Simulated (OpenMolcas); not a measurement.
# C6H12 (2-methyl-1-pentene) at FNO-MP2/ANO-RCC-VDZP (DKH2, RICD fitting, virtual fraction 0.8)

What is the energy change on altering one bond length of C6H12 (2-methyl-1-pentene) at FNO-MP2/ANO-RCC-VDZP (DKH2, RICD fitting, virtual fraction 0.8)? 

The calculation is run with OpenMolcas 26.06.

## 1. The structure to begin with

C6H12 has 18 atoms, charge 0, and is taken as a singlet. SMILES: `C=C(C)CCC`. The shape is that of a GFN2-xTB optimisation. This is one conformer, not always the lowest.

Some bond lengths: C1–C2 1.323 Å, C2–C3 1.498 Å, C2–C4 1.505 Å, C4–C5 1.533 Å, C5–C6 1.523 Å, C1–H7 1.077 Å, C1–H8 1.077 Å, C3–H9 1.087 Å, C3–H10 1.090 Å, C3–H11 1.090 Å, C4–H12 1.092 Å, C4–H13 1.092 Å, C5–H14 1.092 Å, C5–H15 1.092 Å, C6–H16 1.088 Å, C6–H17 1.088 Å. Some angles: C1–C2–C3 122.4°, C1–C2–C4 121.8°, C3–C2–C4 115.7°, C2–C4–C5 111.4°, C4–C5–C6 111.6°, C2–C1–H7 122.1°, C2–C1–H8 121.8°, C2–C3–H9 111.2°, C2–C3–H10 110.0°, C2–C3–H11 110.5°.

## 2. A single-point energy at FNO-MP2/ANO-RCC-VDZP (DKH2, RICD fitting, virtual fraction 0.8)

job.input

```
* C6H12 FNO-MP2
>>> EXPORT MOLCAS_PRINT=2
&GATEWAY
COORD
18
bohr
C     -3.69324294     1.25273724     1.94089991
C     -1.85378353    -0.38098768     1.49500013
C     -0.88223754    -2.15213349     3.47834329
C     -0.57298386    -0.54354193    -1.03810215
C      1.81829448     1.09065543    -1.11843441
C      3.13654852     0.91653607    -3.67147330
H     -4.58500470     1.40410431     3.76422106
H     -4.38675353     2.50823349     0.49660113
H     -1.78021650    -1.80134363     5.29183786
H     -1.25234040    -4.10189622     2.92482361
H      1.15439590    -1.94108888     3.69628540
H     -1.86168259     0.09928621    -2.51545224
H     -0.06071690    -2.50322571    -1.43725010
H      3.11923863     0.48582969     0.36501950
H      1.30109533     3.05160534    -0.73500898
H      4.81114823     2.10806508    -3.70342857
H      1.87700827     1.52712548    -5.17718818
H      3.71127093    -1.01994188    -4.05671287
BASIS=ANO-RCC-VDZP
GROUP=NoSym
RICD
&SEWARD
&SCF
PRORBITALS=1 1
&MBPT2
FNOMP2=0.8
DOMP2
FROZEN=6
```

Command:

```sh
$ export MOLCAS_MEM=1860
$ pymolcas job.input > job.log
```

The program printed, cut to the lines that bear on the results:

```text
--- Start Module: gateway ---
[...]
--- Stop Module: gateway /rc=_RC_ALL_IS_WELL_ ---
[...]
      Basis functions          144
[...]
--- Start Module: scf ---
[...]
       Convergence after  11 Iterations
[...]
::    Total SCF energy                               -234.3463064860
[...]
      Total spin, S                                     0.0000000000
[...]
      Total electronic charge=   48.000000
      Total            charge=   -0.000000
[...]
      Dipole Moment (debye):
      Origin of the operator (angstrom)=   -0.1416    0.0127    0.0751
                   X=  4.4934E-01               Y= -2.6653E-01               Z= -8.2403E-02           Total=  5.2890E-01
      Quadrupole Moment (debye*angstrom):
[...]
--- Stop Module: scf /rc=_RC_ALL_IS_WELL_ ---
[...]
--- Start Module: mbpt2 ---
[...]
WARNING!
Default frozen orbitals as non valence orbitals is overwritten by user input.
Default values:   6
[...]
       Reference weight ( Cref**2 )         =        0.76949
::    Total MBPT2 energy                             -235.2001225869
[...]
--- Stop Module: mbpt2 /rc=_RC_ALL_IS_WELL_ ---
[...]
```

Wall time 16 s (1 thread of Arm Neoverse V1, shared host); peak memory 0.1 GiB.

## 3. The distorted shape

job.inp

```
* C6H12 FNO-MP2
&gateway
coord
18
bohr
C     -3.93237645     1.08931373     1.94893313
C     -2.09291704    -0.54441120     1.50303336
C     -1.12137104    -2.31555701     3.48637651
C     -0.81211736    -0.70696544    -1.03006892
C      1.81829448     1.09065543    -1.11843441
C      3.13654852     0.91653607    -3.67147330
H     -4.82413820     1.24068079     3.77225428
H     -4.62588704     2.34480997     0.50463435
H     -2.01935000    -1.96476715     5.29987109
H     -1.49147390    -4.26531973     2.93285684
H      0.91526239    -2.10451240     3.70431863
H     -2.10081609    -0.06413730    -2.50741901
H     -0.29985040    -2.66664923    -1.42921688
H      3.11923863     0.48582969     0.36501950
H      1.30109533     3.05160534    -0.73500898
H      4.81114823     2.10806508    -3.70342857
H      1.87700827     1.52712548    -5.17718818
H      3.71127093    -1.01994188    -4.05671287
basis
ANO-RCC-VDZP
group
NoSym
ricd
&seward
&scf
prorbitals
1 1
&mbpt2
fnomp2
0.8
domp2
frozen
6
```

Command:

```sh
$ export MOLCAS_MEM=1860
$ pymolcas job.inp > job.log
```

The program printed, cut to the lines that bear on the results:

```text
--- Start Module: gateway ---
[...]
--- Stop Module: gateway /rc=_RC_ALL_IS_WELL_ ---
[...]
      Basis functions          144
[...]
--- Start Module: scf ---
[...]
       Convergence after  11 Iterations
[...]
::    Total SCF energy                               -234.3370793434
[...]
      Total spin, S                                     0.0000000000
[...]
      Total electronic charge=   48.000000
      Total            charge=   -0.000000
[...]
      Dipole Moment (debye):
      Origin of the operator (angstrom)=   -0.2245   -0.0439    0.0779
                   X=  4.8920E-01               Y= -2.4127E-01               Z= -1.0738E-01           Total=  5.5593E-01
      Quadrupole Moment (debye*angstrom):
[...]
--- Stop Module: scf /rc=_RC_ALL_IS_WELL_ ---
[...]
--- Start Module: mbpt2 ---
[...]
WARNING!
Default frozen orbitals as non valence orbitals is overwritten by user input.
Default values:   6
[...]
       Reference weight ( Cref**2 )         =        0.76757
::    Total MBPT2 energy                             -235.1913075043
[...]
--- Stop Module: mbpt2 /rc=_RC_ALL_IS_WELL_ ---
[...]
```

It took 16 s on 1 thread of Arm Neoverse V1, shared host; peak memory 0.1 GiB.

## 4. Summary of results

At FNO-MP2/ANO-RCC-VDZP (DKH2, RICD fitting, virtual fraction 0.8), 6 core orbitals frozen:

| quantity | value |
| --- | --- |
| first shape: total energy | -235.20012 Eh |
| first shape: dipole moment (mean-field density) | 0.53 D |
| first shape: HOMO energy (Hartree–Fock orbitals) | -9.32 eV |
| first shape: LUMO energy (Hartree–Fock orbitals) | 2.39 eV |
| first shape: HOMO–LUMO gap (Hartree–Fock orbitals) | 11.71 eV |
| first shape: correlation energy (6 core orbitals frozen) | -853.8 mEh |
| distorted shape: total energy | -235.19131 Eh |
| distorted shape: dipole moment (mean-field density) | 0.56 D |
| distorted shape: HOMO energy (Hartree–Fock orbitals) | -9.22 eV |
| distorted shape: LUMO energy (Hartree–Fock orbitals) | 2.37 eV |
| distorted shape: HOMO–LUMO gap (Hartree–Fock orbitals) | 11.59 eV |
| distorted shape: correlation energy (6 core orbitals frozen) | -854.2 mEh |
| energy change with the C4–C5 bond stretched from 1.533 to 1.687 Å | 0.240 eV |

With the C4–C5 bond stretched from 1.533 to 1.687 Å the energy rises by 0.24 eV (23.1 kJ/mol). The first shape isn't relaxed at this level, so the change isn't measured from a minimum. Mulliken charges (distorted shape) of the mean-field density run from -0.10 on H7 to +0.24 on C6; they depend strongly on the basis.
